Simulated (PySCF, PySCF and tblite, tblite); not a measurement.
**C2H5NO: conformers and averaged spectra**

Which conformers does C2H5NO (`CC(N)=O`) populate, and what do their averaged NMR parameters look like?

Programs: PySCF 2.14.0 with density-fitted response routines of our own, and tblite 0.8.0. All values are computed, except where a source is named. Atoms count from 0 throughout.

### Step 1. The molecule as given

9 atoms, charge 0, multiplicity 1; geometry from: MMFF94s geometry.

Bonds of the start (Å): C0–C1 1.51, C0–H4 1.11, C0–H5 1.12, C0–H6 1.12, C1–N2 1.36, C1–O3 1.21, N2–H7 1.00, N2–H8 1.01.

### Step 2. GFN2-xTB relaxation, conformer 1

Job settings and geometry (Å):

```
{"job": {"xc": "GFN2-xTB", "basis": "xTB", "kind": "relax"}, "charge": 0, "multiplicity": 1}
C     -1.046900    -0.218600    -0.271700
C      0.238400     0.563300    -0.109000
N      1.256700    -0.128200     0.459000
O      0.362100     1.718200    -0.445400
H     -0.886200    -1.309100    -0.135300
H     -1.462800    -0.009500    -1.285200
H     -1.777800     0.156700     0.484900
H      1.165700    -1.080000     0.765700
H      2.131300     0.345500     0.615000
```

Run with:

```bash
OMP_NUM_THREADS=1 python ens_run.py task.json out
```

One launch serves the whole session.

Output:

```text
step      E/eV     max force
  0    -375.99618    0.893
  1    -376.02254    0.441
  2    -376.03186    0.286
  3    -376.03296    0.152
  4    -376.03348    0.124
  5    -376.03357    0.084
  6    -376.03363    0.038
  7    -376.03369    0.020
  8    -376.03371    0.024
  9    -376.03374    0.018
 10    -376.03376    0.013
 11    -376.03377    0.013
 12    -376.03378    0.018
 13    -376.03381    0.025
 14    -376.03386    0.031
 15    -376.03393    0.028
 16    -376.03399    0.023
 17    -376.03403    0.020
 18    -376.03406    0.017
 19    -376.03410    0.021
 20    -376.03415    0.022
 21    -376.03422    0.025
 22    -376.03432    0.031
 23    -376.03451    0.050
 24    -376.03488    0.084
 25    -376.03539    0.105
 26    -376.03611    0.100
 27    -376.03681    0.097
 28    -376.03705    0.152
 29    -376.03814    0.136
 30    -376.03893    0.077
 31    -376.04012    0.110
 32    -376.04048    0.087
 33    -376.04111    0.068
 34    -376.04146    0.063
 35    -376.04203    0.063
 36    -376.04279    0.087
 37    -376.04364    0.073
 38    -376.04388    0.117
 39    -376.04443    0.052
 40    -376.04472    0.045
 41    -376.04540    0.046
 42    -376.04580    0.055
 43    -376.04621    0.069
 44    -376.04657    0.055
 45    -376.04689    0.059
 46    -376.04719    0.046
 47    -376.04736    0.062
 48    -376.04753    0.035
 49    -376.04757    0.016
 50    -376.04759    0.011
 51    -376.04761    0.009
 52    -376.04762    0.012
 53    -376.04762    0.009
 54    -376.04763    0.007
 55    -376.04763    0.006
 56    -376.04764    0.006
 57    -376.04764    0.010
 58    -376.04765    0.012
 59    -376.04766    0.009
 60    -376.04766    0.005
 61    -376.04766    0.006
 62    -376.04767    0.007
 63    -376.04767    0.008
 64    -376.04768    0.006
 65    -376.04768    0.003
```

The energy fell by 0.052 eV, and the atoms moved 0.38 Å (root mean square).

### Step 3. Shieldings, conformer 1: PBE0/pcSseg-1 in chloroform

Job settings and geometry (Å):

```
{"job": {"xc": "PBE0", "basis": "pcSseg-1", "solvent": "chloroform", "kind": "nmr", "pop": true}, "charge": 0, "multiplicity": 1}
C     -1.035995    -0.221984    -0.297525
C      0.279445     0.523895    -0.226533
N      1.192282    -0.059941     0.589047
O      0.516098     1.543665    -0.829490
H     -0.870780    -1.232283    -0.664960
H     -1.709891     0.299933    -0.969813
H     -1.485428    -0.277847     0.691396
H      0.998914    -0.906741     1.091731
H      2.095883     0.369652     0.694050
```

Output:

```text
coarse grid: 7424 points
cycle   1  E = -208.8157908890  dE =  5.629e-01  |g| = 7.995e-01  |ddm| = 2.515e+00
cycle   2  E = -208.5321935479  dE =  2.836e-01  |g| = 1.461e+00  |ddm| = 1.879e+00
cycle   3  E = -208.9321038730  dE = -3.999e-01  |g| = 1.703e-01  |ddm| = 1.378e+00
cycle   4  E = -208.9378774178  dE = -5.774e-03  |g| = 4.912e-02  |ddm| = 1.295e-01
cycle   5  E = -208.9383061627  dE = -4.287e-04  |g| = 1.472e-02  |ddm| = 3.163e-02
cycle   6  E = -208.9383548734  dE = -4.871e-05  |g| = 2.537e-03  |ddm| = 1.106e-02
cycle   7  E = -208.9383561180  dE = -1.245e-06  |g| = 6.056e-04  |ddm| = 1.823e-03
final grid: 71480 points
cycle   8  E = -208.9694935439  dE = -9.441e-06  |g| = 1.101e-02  |ddm| = 1.625e-02
cycle   9  E = -208.9694430004  dE =  5.054e-05  |g| = 1.989e-02  |ddm| = 1.947e-02
cycle  10  E = -208.9695165730  dE = -7.357e-05  |g| = 1.456e-03  |ddm| = 1.343e-02
cycle  11  E = -208.9695170115  dE = -4.385e-07  |g| = 8.435e-05  |ddm| = 1.045e-03
cycle  12  E = -208.9695170131  dE = -1.584e-09  |g| = 4.884e-05  |ddm| = 1.182e-04
cycle  13  E = -208.9695170136  dE = -4.815e-10  |g| = 1.339e-05  |ddm| = 3.895e-05
converged SCF energy = -208.9695170136

GIAO shielding tensors (ppm)
atom      isotropic    diamagn.    paramagn.     s11        s22        s33       span
  0 C      163.422     251.093     -87.671    138.172    156.799    195.295     57.123
  1 C       13.684     245.049    -231.365    -72.330     13.482     99.901    172.231
  2 N      148.053     323.667    -175.614     44.977    154.252    244.930    199.952
  3 O      -67.411     401.711    -469.122   -345.838   -162.630    306.234    652.072
  4 H       29.502      29.792      -0.290     26.055     28.606     33.844      7.789
  5 H       30.148      29.353       0.795     26.499     28.495     35.449      8.950
  6 H       29.494      29.748      -0.254     26.061     28.577     33.843      7.782
  7 H       26.379      32.412      -6.033     22.072     25.529     31.536      9.463
  8 H       26.862      30.884      -4.022     22.316     23.232     35.038     12.722
```

Wall time 5 s (1 thread of Arm Neoverse V1, shared host); peak memory 0.45 GiB.

This run: HOMO -7.46 eV, LUMO 0.95 eV; dipole 4.75 D.

### Step 4. Single-point energy, conformer 1: PBE0/def2-TZVP in chloroform

Changed since step 3:

```diff
@@ -1,2 +1,2 @@
-{"job": {"xc": "PBE0", "basis": "pcSseg-1", "solvent": "chloroform", "kind": "nmr", "pop": true}, "charge": 0, "multiplicity": 1}
+{"job": {"xc": "PBE0", "basis": "def2-TZVP", "solvent": "chloroform", "kind": "sp"}, "charge": 0, "multiplicity": 1}
 C     -1.035995    -0.221984    -0.297525
```

Output:

```text
coarse grid: 7424 points
cycle   1  E = -208.9570174577  dE =  5.557e-01  |g| = 8.143e-01  |ddm| = 2.157e+00
cycle   2  E = -208.6433289088  dE =  3.137e-01  |g| = 1.523e+00  |ddm| = 3.924e+00
cycle   3  E = -209.0769504674  dE = -4.336e-01  |g| = 1.768e-01  |ddm| = 3.264e+00
cycle   4  E = -209.0830113131  dE = -6.061e-03  |g| = 5.543e-02  |ddm| = 1.210e-01
cycle   5  E = -209.0835602348  dE = -5.489e-04  |g| = 1.536e-02  |ddm| = 3.550e-02
cycle   6  E = -209.0836120840  dE = -5.185e-05  |g| = 2.785e-03  |ddm| = 1.114e-02
cycle   7  E = -209.0836136350  dE = -1.551e-06  |g| = 4.878e-04  |ddm| = 3.736e-03
final grid: 71480 points
cycle   8  E = -209.0754480789  dE = -2.999e-05  |g| = 1.049e-02  |ddm| = 3.824e-02
cycle   9  E = -209.0754035065  dE =  4.457e-05  |g| = 1.875e-02  |ddm| = 1.872e-02
cycle  10  E = -209.0754683665  dE = -6.486e-05  |g| = 1.638e-03  |ddm| = 1.518e-02
cycle  11  E = -209.0754688872  dE = -5.208e-07  |g| = 1.494e-04  |ddm| = 1.908e-03
cycle  12  E = -209.0754688920  dE = -4.747e-09  |g| = 6.405e-05  |ddm| = 1.436e-04
cycle  13  E = -209.0754688927  dE = -7.528e-10  |g| = 2.011e-05  |ddm| = 5.272e-05
converged SCF energy = -209.0754688927
```

Run time: 3.4 s. Hardware: 1 thread of Arm Neoverse V1, shared host; peak memory 0.63 GiB.

This run: HOMO -7.50 eV, LUMO 0.84 eV; dipole 4.80 D.

### Step 5. Couplings, conformer 1: B3LYP/pcJ-1

Changed since step 4:

```diff
@@ -1,2 +1,2 @@
-{"job": {"xc": "PBE0", "basis": "def2-TZVP", "solvent": "chloroform", "kind": "sp"}, "charge": 0, "multiplicity": 1}
+{"job": {"xc": "B3LYP", "basis": "pcJ-1", "kind": "j"}, "charge": 0, "multiplicity": 1}
 C     -1.035995    -0.221984    -0.297525
```

Output:

```text
coarse grid: 7424 points
cycle   1  E = -209.0371574351  dE =  5.587e-01  |g| = 8.958e-01  |ddm| = 2.309e+00
cycle   2  E = -208.4144263728  dE =  6.227e-01  |g| = 1.966e+00  |ddm| = 2.670e+00
cycle   3  E = -209.1783774014  dE = -7.640e-01  |g| = 2.604e-01  |ddm| = 2.166e+00
cycle   4  E = -209.1910911267  dE = -1.271e-02  |g| = 1.012e-01  |ddm| = 2.160e-01
cycle   5  E = -209.1929357169  dE = -1.845e-03  |g| = 2.308e-02  |ddm| = 5.530e-02
cycle   6  E = -209.1930454211  dE = -1.097e-04  |g| = 6.346e-03  |ddm| = 1.733e-02
cycle   7  E = -209.1930540820  dE = -8.661e-06  |g| = 8.900e-04  |ddm| = 5.054e-03
final grid: 71480 points
cycle   8  E = -209.2323643795  dE = -8.357e-05  |g| = 7.268e-03  |ddm| = 1.370e-02
cycle   9  E = -209.2323413302  dE =  2.305e-05  |g| = 1.312e-02  |ddm| = 1.187e-02
cycle  10  E = -209.2323734279  dE = -3.210e-05  |g| = 2.086e-03  |ddm| = 9.335e-03
cycle  11  E = -209.2323742198  dE = -7.920e-07  |g| = 3.795e-04  |ddm| = 1.731e-03
cycle  12  E = -209.2323742441  dE = -2.429e-08  |g| = 1.060e-04  |ddm| = 2.323e-04
cycle  13  E = -209.2323742465  dE = -2.330e-09  |g| = 2.130e-05  |ddm| = 7.801e-05
cycle  14  E = -209.2323742465  dE = -9.339e-11  |g| = 5.316e-06  |ddm| = 1.943e-05
converged SCF energy = -209.2323742465

Indirect spin-spin couplings (Hz)
  i      j    bonds     total        FC       PSO       DSO        SD
  0 C    1 C    1     53.139    53.265    -1.263     0.263     0.875
  0 C    2 N    2    -12.391   -12.594     0.179     0.010     0.015
  0 C    3 O    2     -3.145    -3.983     0.978     0.048    -0.189
  0 C    4 H    1    129.750   127.571     1.324     0.652     0.204
  0 C    5 H    1    142.178   140.337     0.974     0.640     0.227
  0 C    6 H    1    129.795   127.615     1.324     0.651     0.204
  0 C    7 H    3     -0.043     0.051    -0.044     0.026    -0.076
  0 C    8 H    3      7.173     7.214     0.617    -0.688     0.030
  1 C    2 N    1    -16.888   -20.138     3.371    -0.111    -0.011
  1 C    3 O    1     25.397    13.716    13.752    -0.092    -1.978
  1 C    4 H    2     -5.239    -5.359    -0.016     0.029     0.107
  1 C    5 H    2     -6.256    -6.006    -0.263     0.003     0.011
  1 C    6 H    2     -5.243    -5.367    -0.013     0.029     0.107
  1 C    7 H    2      5.658     6.925    -0.611    -0.564    -0.093
  1 C    8 H    2     -0.624     0.745    -0.660    -0.539    -0.169
  2 N    3 O    2      0.652     2.235    -2.461    -0.024     0.902
  2 N    4 H    3      0.214     0.162     0.009     0.026     0.017
  2 N    5 H    3     -3.896    -3.916    -0.192     0.223    -0.011
  2 N    6 H    3      0.224     0.171     0.008     0.028     0.017
  2 N    7 H    1    -94.025   -90.797    -2.556    -0.312    -0.360
  2 N    8 H    1    -95.796   -92.891    -2.280    -0.314    -0.311
  3 O    4 H    3     -1.513    -1.682    -0.064     0.283    -0.050
  3 O    5 H    3     -0.996    -1.327     0.342     0.041    -0.052
  3 O    6 H    3     -1.496    -1.659    -0.067     0.282    -0.052
  3 O    7 H    3     -0.939    -2.531     0.945     0.487     0.159
  3 O    8 H    3      1.573    -0.436     1.518     0.106     0.385
  4 H    5 H    2    -13.804   -14.124     2.866    -2.765     0.219
  4 H    6 H    2    -16.439   -16.827     2.865    -2.703     0.226
  4 H    7 H    4     -0.192    -0.194    -0.808     0.756     0.055
  4 H    8 H    4     -0.442    -0.288     2.064    -2.212    -0.007
  5 H    6 H    2    -13.880   -14.202     2.864    -2.763     0.220
  5 H    7 H    4      0.658     0.785     1.894    -2.019    -0.003
  5 H    8 H    4      4.054     4.192     2.251    -2.410     0.020
  6 H    7 H    4     -0.199    -0.199    -0.785     0.731     0.054
  6 H    8 H    4     -0.467    -0.313     2.064    -2.212    -0.007
  7 H    8 H    2      6.894     6.196     6.710    -5.985    -0.028
```

It took 14 s on 1 thread of Arm Neoverse V1, shared host; peak memory 0.7 GiB.

In short: HOMO -6.99 eV, LUMO 0.68 eV; dipole 3.94 D.

### Step 6. Excited states, conformer 1: CAM-B3LYP/def2-SVPD in chloroform

Changed since step 5:

```diff
@@ -1,2 +1,2 @@
-{"job": {"xc": "B3LYP", "basis": "pcJ-1", "kind": "j"}, "charge": 0, "multiplicity": 1}
+{"job": {"xc": "CAM-B3LYP", "basis": "def2-SVPD", "nstates": 6, "ntriplets": 0, "solvent": "chloroform", "kind": "uv"}, "charge": 0, "multiplicity": 1}
 C     -1.035995    -0.221984    -0.297525
```

Output:

```text
coarse grid: 7424 points
cycle   1  E = -208.8292535499  dE =  5.954e-01  |g| = 8.016e-01  |ddm| = 3.802e+00
cycle   2  E = -208.6594551211  dE =  1.698e-01  |g| = 1.276e+00  |ddm| = 1.931e+00
cycle   3  E = -208.9574225535  dE = -2.980e-01  |g| = 9.480e-02  |ddm| = 1.179e+00
cycle   4  E = -208.9590274919  dE = -1.605e-03  |g| = 4.324e-02  |ddm| = 1.355e-01
cycle   5  E = -208.9594068881  dE = -3.794e-04  |g| = 7.572e-03  |ddm| = 4.475e-02
cycle   6  E = -208.9594210154  dE = -1.413e-05  |g| = 2.861e-03  |ddm| = 1.270e-02
cycle   7  E = -208.9594235058  dE = -2.490e-06  |g| = 5.993e-04  |ddm| = 5.273e-03
final grid: 71480 points
cycle   8  E = -208.9985341348  dE = -1.949e-05  |g| = 3.561e-03  |ddm| = 4.176e-02
cycle   9  E = -208.9985331481  dE =  9.868e-07  |g| = 4.467e-03  |ddm| = 8.803e-03
cycle  10  E = -208.9985370268  dE = -3.879e-06  |g| = 6.405e-04  |ddm| = 4.012e-03
cycle  11  E = -208.9985371057  dE = -7.889e-08  |g| = 1.581e-04  |ddm| = 7.874e-04
cycle  12  E = -208.9985371120  dE = -6.266e-09  |g| = 5.774e-05  |ddm| = 2.830e-04
cycle  13  E = -208.9985371128  dE = -7.951e-10  |g| = 1.218e-05  |ddm| = 7.657e-05
converged SCF energy = -208.9985371128

Static polarisability (au): isotropic 45.183, principal 34.691 47.881 52.976

Singlet excitations
state   eV       nm        f      main configurations
  1   5.9684    207.7   0.00053   H->L+1 0.95
  2   7.3708    168.2   0.04344   H->L 0.75, H-1->L+1 0.15
  3   7.4612    166.2   0.00892   H-1->L 0.88, H-1->L+2 0.09
  4   7.5301    164.7   0.26497   H-1->L+1 0.78, H->L 0.15
  5   8.7142    142.3   0.00048   H->L+3 0.71, H->L+2 0.15
  6   8.7246    142.1   0.01459   H-1->L+2 0.41, H-1->L+3 0.39, H-1->L+4 0.10
```

Run time: 6.9 s. Hardware: 1 thread of Arm Neoverse V1, shared host; peak memory 0.59 GiB.

In short: HOMO -9.11 eV, LUMO 1.41 eV; dipole 4.99 D; S1 5.97 eV.

### Step 7. The ensemble: properties at PBE0/pcSseg-1 in chloroform

Job settings and geometry (Å):

```
{"job": {"study": "conf", "smiles": "CC(N)=O", "search": {"seed": 7414, "n_embed": 60, "ff_keep": 14, "window": 3.0, "nmax": 10, "temps": [220, 260, 298.15, 340, 380], "t_ref": 298.15, "order": 0.0005}, "level": {"nmr": {"xc": "PBE0", "basis": "pcSseg-1", "solvent": "chloroform"}, "sp": {"xc": "PBE0", "basis": "def2-TZVP", "solvent": "chloroform"}, "j": {"xc": "B3LYP", "basis": "pcJ-1"}, "uv": {"xc": "CAM-B3LYP", "basis": "def2-SVPD", "nstates": 6, "ntriplets": 0, "solvent": "chloroform"}}, "kind": "conf"}, "charge": 0, "multiplicity": 1}
C     -1.035995    -0.221984    -0.297525
C      0.279445     0.523895    -0.226533
N      1.192282    -0.059941     0.589047
O      0.516098     1.543665    -0.829490
H     -0.870780    -1.232283    -0.664960
H     -1.709891     0.299933    -0.969813
H     -1.485428    -0.277847     0.691396
H      0.998914    -0.906741     1.091731
H      2.095883     0.369652     0.694050
```

Output:

```text
conformer  sym    E(xTB)   E(DFT)   G(298.15 K)  weight  dipole/D
    1     Cs      0.000    0.000    0.000   1.0000    4.797

mean shielding (ppm) by class
class atoms           220 K      260 K   298.15 K      340 K      380 K
  0 C  0            163.422    163.422    163.422    163.422    163.422
  1 C  1             13.684     13.684     13.684     13.684     13.684
  2 N  2            148.053    148.053    148.053    148.053    148.053
  3 O  3            -67.411    -67.411    -67.411    -67.411    -67.411
  4 H  4,5,6         29.714     29.714     29.714     29.714     29.714
  5 H  7,8            26.62      26.62      26.62      26.62      26.62
```

Wall time 30 s (1 thread of Arm Neoverse V1, shared host). This counts the runs that the step sums up.

The search (ETKDG, MMFF94s, GFN2-xTB) embedded 60 structures, kept 1 distinct ones after the force field and 1 after xTB; 1 within 3.0 kcal/mol was carried on. Energies: PBE0/def2-TZVP in chloroform with D3(BJ).

Conformer by conformer (298 K):

| no. | group | mirror pair | ΔE xTB | ΔE DFT | ΔG | weight (%) | μ (D) | O3–C1–N2–H7 (°) | A, B, C (GHz) |
| --- | --- | --- | --- | --- | --- | --- | --- | --- | --- |
| 1 | Cs | no | 0.00 | 0.00 | 0.00 | 100.0 | 4.80 | 180 | 10.91, 9.43, 5.22 |

Energies in kcal/mol. ΔG holds xTB vibrations and rotation, symmetry numbers and mirror pairs.

Shifts against references run at the same level (¹³C TMS 187.6, ¹H TMS 31.70, ¹⁵N NH3 269.8, ¹⁷O H2O 342.2 ppm of shielding), by class of atoms, at 298 K:

| atoms | environment | average |
| --- | --- | --- |
| C1 | amide carbonyl carbon | 173.9 |
| C0 | methyl carbon α to a carbonyl | 24.2 |
| H7, H8 | hydrogen on an amide-type nitrogen | 5.08 |
| H4, H5, H6 | hydrogen on a methyl carbon α to a carbonyl | 1.98 |
| N2 | amide-type nitrogen | 121.8 |
| O3 | amide-type carbonyl oxygen | 409.6 |

Couplings (Hz, B3LYP/pcJ-1; one pair named for each class), from conformers that hold 100 % of the weight:

| pair | bonds | average |
| --- | --- | --- |
| C0–H4 | 1 | 133.9 |
| N2–H7 | 1 | -94.9 |
| C0–C1 | 1 | 53.1 |
| C1–O3 | 1 | 25.4 |
| C1–N2 | 1 | -16.9 |
| H4–H5 | 2 | -14.7 |
| C0–N2 | 2 | -12.4 |
| H7–H8 | 2 | 6.9 |
| C1–H4 | 2 | -5.6 |
| C0–O3 | 2 | -3.1 |
| C1–H7 | 2 | 2.5 |
| N2–O3 | 2 | 0.7 |
| C0–H7 | 3 | 3.6 |
| O3–H4 | 3 | -1.3 |
| N2–H4 | 3 | -1.1 |
| H4–H7 | 4 | 0.6 |

Effective distances for nuclear Overhauser effects, ⟨r⁻⁶⟩^(−1/6) over all pairs of two classes (Å): H4···H7 3.01.

Lowest and brightest singlet by conformer (CAM-B3LYP/def2-SVPD in chloroform): no. 1 5.97 and 7.53 eV.

### Step 8. Shieldings, conformer 1: PBE0/pcSseg-1

Changed since step 6:

```diff
@@ -1,2 +1,2 @@
-{"job": {"xc": "CAM-B3LYP", "basis": "def2-SVPD", "nstates": 6, "ntriplets": 0, "solvent": "chloroform", "kind": "uv"}, "charge": 0, "multiplicity": 1}
+{"job": {"xc": "PBE0", "basis": "pcSseg-1", "scf": {"max_cycle": 2}, "kind": "nmr", "pop": false}, "charge": 0, "multiplicity": 1}
 C     -1.035995    -0.221984    -0.297525
```

Output:

```text
final grid: 71480 points
cycle   1  E = -208.8205431123  dE =  5.894e-01  |g| = 8.295e-01  |ddm| = 2.514e+00
cycle   2  E = -208.3730490482  dE =  4.475e-01  |g| = 1.709e+00  |ddm| = 2.404e+00
SCF not converged, last energy = -208.3730490482
```

It took 0.82 s on 1 thread of Arm Neoverse V1, shared host; peak memory 0.47 GiB.

**What went wrong.** The cap of 2 cycles ended the SCF at a gradient of 1.7e+00. Cure: raise the cap. Numbers from the part that failed are no properties of the molecule.

### Step 9. Boltzmann average: properties at PBE0/pcSseg-1 (faulty)

Job settings and geometry (Å):

```
{"job": {"study": "conf", "smiles": "CC(N)=O", "search": {"seed": 7414, "n_embed": 60, "ff_keep": 14, "window": 3.0, "nmax": 10, "temps": [220, 260, 298.15, 340, 380], "t_ref": 298.15, "order": 0.0005}, "level": {"nmr": {"xc": "PBE0", "basis": "pcSseg-1", "scf": {"max_cycle": 2}}, "sp": {"xc": "PBE0", "basis": "def2-TZVP"}, "change": "too few SCF cycles", "top": 3}, "kind": "conf"}, "charge": 0, "multiplicity": 1}
C     -1.035995    -0.221984    -0.297525
C      0.279445     0.523895    -0.226533
N      1.192282    -0.059941     0.589047
O      0.516098     1.543665    -0.829490
H     -0.870780    -1.232283    -0.664960
H     -1.709891     0.299933    -0.969813
H     -1.485428    -0.277847     0.691396
H      0.998914    -0.906741     1.091731
H      2.095883     0.369652     0.694050
```

Output:

```text
no average
```

Wall time 0.85 s (1 thread of Arm Neoverse V1, shared host). This counts the runs that the step sums up.

No conformer has a converged result at this level, so there is no average. The input was wrong on purpose: too few SCF cycles.

### Step 10. Summary of results

| quantity | value |
| --- | --- |
| conformers | 1; the first in weight is no. 1 (Cs), 100 % at 298 K |
| root-mean-square dipole | 4.80 D |
| averaged ¹³C shifts (PBE0/pcSseg-1 in chloroform) | 173.9, 24.2 ppm |
| averaged ¹H shifts (PBE0/pcSseg-1 in chloroform) | 5.08, 1.98 ppm |
| stages that failed or stayed incomplete | 2 |

The search found one conformer in the window, so the averages are its own values. Where an open-chain amide-type bond turns slowly on the NMR time scale, such averages don't hold. Protons on O, N, S or Se exchange and bind to solvent, so their values hold for the lone molecule only.
